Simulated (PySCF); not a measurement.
benzyl fluoride: calculation and literature

Geometry:
| atom | x (Å) | y (Å) | z (Å) |
| --- | --- | --- | --- |
| F1 | 2.706 | -1.300 | -0.137 |
| C2 | 2.199 | -0.031 | 0.047 |
| C3 | 0.700 | -0.018 | 0.003 |
| C4 | 0.034 | 1.202 | -0.062 |
| C5 | -1.350 | 1.247 | -0.074 |
| C6 | -2.084 | 0.070 | -0.029 |
| C7 | -1.424 | -1.147 | 0.030 |
| C8 | -0.036 | -1.193 | 0.048 |
| H9 | 2.614 | 0.613 | -0.734 |
| H10 | 2.559 | 0.326 | 1.018 |
| H11 | 0.604 | 2.125 | -0.107 |
| H12 | -1.857 | 2.203 | -0.126 |
| H13 | -3.167 | 0.103 | -0.043 |
| H14 | -1.991 | -2.070 | 0.062 |
| H15 | 0.480 | -2.144 | 0.091 |

Published estimates (parent shift plus substituent increments) and measurements: δ $^{13}$C C6 129.0; C5/C7 128.9; C4/C8 127.8 ppm (estimated from measurements, as parent shift plus tabulated substituent increment; solution, not stated per compound (mostly CDCl3 or CCl4); Pretsch, Buehlmann, Badertscher, Structure Determination of Organic Compounds, 4th ed. (2009)).
δ $^{19}$F F1 -206.3 ppm (measured; G. Saielli, R. Bini, A. Bagno, Computational 19F NMR. 2. Organic compounds, RSC Adv. 2014, ESI (exp. from Berger-Braun-Kalinowski 1994 and Everett 1995)).

- GIAO wB97X-D/pcSseg-2 shieldings
- structure optimised with PBE0-D3(BJ)/def2-TZVP
- code: PySCF
- one computed conformer, gas phase, fast rotation and ring inversion assumed for equivalent nuclei, non-relativistic

Task: How close does the calculation come?

Result: 
Reference values: estimated from measurements, as parent shift plus tabulated substituent increment (solution, not stated per compound (mostly CDCl3 or CCl4); Pretsch, Buehlmann, Badertscher, Structure Determination of Organic Compounds, 4th ed. (2009)).
```json
{"atoms": "C6", "quantity": "δ $^{13}$C", "reference": "129.0", "computed": "138.0", "computed, scaled": "127.0"}
{"atoms": "C5/C7", "quantity": "δ $^{13}$C", "reference": "128.9", "computed": "139.9", "computed, scaled": "128.8"}
{"atoms": "C4/C8", "quantity": "δ $^{13}$C", "reference": "127.8", "computed": "133.8", "computed, scaled": "123.1"}
```

Reference values: measured (G. Saielli, R. Bini, A. Bagno, Computational 19F NMR. 2. Organic compounds, RSC Adv. 2014, ESI (exp. from Berger-Braun-Kalinowski 1994 and Everett 1995)).
```
atoms             quantity  reference  computed  computed, scaled
   F1  δ $^{19}$F vs CFCl3     -206.3    -246.4            -232.3
```

Computed shifts are σ(ref) − σ with the named reference compound (TMS for H and C) calculated as an isolated molecule at the same level. The measured values may be among those fitted. Scaled to experiment by linear calibration (H and C: mostly CDCl3 data, vs TMS): $^{13}$C: δ = 171.83 − 0.928σ (rms 1.9 ppm, 684 shifts, 2.1 ppm with the 5 outliers that the fit left out); $^{19}$F: δ = 165.98 − 0.942σ +8.0 on sp3 carbon (rms 3.0 ppm, 156 shifts, 5.1 ppm with the 13 outliers that the fit left out vs CFCl3, solution or neat liquid). A few per cent of atoms miss by over 2 rms, more outside the fitted compound classes.

Task: How far are the unscaled $^{13}$C shifts from the references?

Result: Mean signed difference +8.67 ppm, mean absolute 8.67 ppm over 3 comparisons; the largest is +11.0 ppm at C5/C7 (aromatic CH).

Run time: the wB97X-D/pcSseg-2 NMR shielding run behind this (15 atoms in its input) took 2.5 min (wall time) on 2 threads of Intel Xeon at 2.5 GHz, with a peak memory of 2.6 GiB. The host was shared, so the time is rough.
